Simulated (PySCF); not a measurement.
## Electronic absorption of C4H9NO

Compound: C₄H₉NO.
SMILES: `CCNC(C)=O`

The calculation used PySCF, TDDFT PBE0/def2-SVPD, vertical, gas phase, core orbitals frozen in the response. One conformer (not necessarily the lowest) at the GFN2-xTB geometry, without solvent, vibrations or thermal averaging. Torsions of this conformer, `[CH3:1][CH2:2][NH:3][C:4]([CH3:5])=[O:6]`: C1–C2–N3–C4 -113°, C2–N3–C4–C5 177°.

```csv
state,E (eV),ν̃ (cm⁻¹),f,"main configurations (H = HOMO, L = LUMO)"
S1,5.84,47090,0.0008,H→L+1 (80%)
S2,6.54,52710,0.0081,"H-1→L (85%), H→L (10%)"
S3,6.69,53960,0.014,"H→L (78%), H-1→L (9%)"
S4,7.14,57610,0.193,H-1→L+1 (79%)
S5,7.61,61360,0.0029,"H-1→L+2 (77%), H→L+2 (15%)"
S6,7.65,61740,0.018,"H→L+2 (66%), H-1→L+2 (11%)"
S7,7.77,62670,0.0036,"H-1→L+3 (46%), H-1→L+4 (23%), H→L+3 (15%)"
S8,7.82,63070,0.018,"H→L+3 (62%), H-1→L+3 (19%), H→L+4 (9%)"
```

Triplets, Tamm–Dancoff:

```csv
state,E (eV),λ (nm),"main configurations (H = HOMO, L = LUMO)"
T1,5.33,232.8,H→L+1 (81%)
T2,5.48,226.5,H-1→L+1 (77%)
T3,6.39,194.1,"H-1→L (79%), H→L (8%)"
```

The lowest singlet lies at 5.84 eV (212 nm, ultraviolet) and is very weak; its leading configuration is HOMO→LUMO+1 (80%). The most intense listed level is S4 at 7.14 eV (174 nm, f = 0.193), 1.30 eV above S1. S1 has the pattern of n→π* at C=O. The listed states span 1.98 eV, and the widest gap between neighbours is 0.70 eV (S1 to S2). The oscillator strengths of these states sum to 0.258; summed over the whole spectrum of an exact calculation they would give the number of electrons, 48 (Thomas–Reiche–Kuhn). Orbital energies (eV): HOMO-3 -10.18, HOMO-2 -9.99, HOMO-1 -7.37, HOMO -7.30, LUMO 0.43, LUMO+1 0.76, LUMO+2 1.25. The window holds the lowest 8 singlets.

Cost: the TDDFT PBE0/def2-SVPD run behind this (15 atoms in its input) took 28 s of wall time on one thread (processor not recorded).
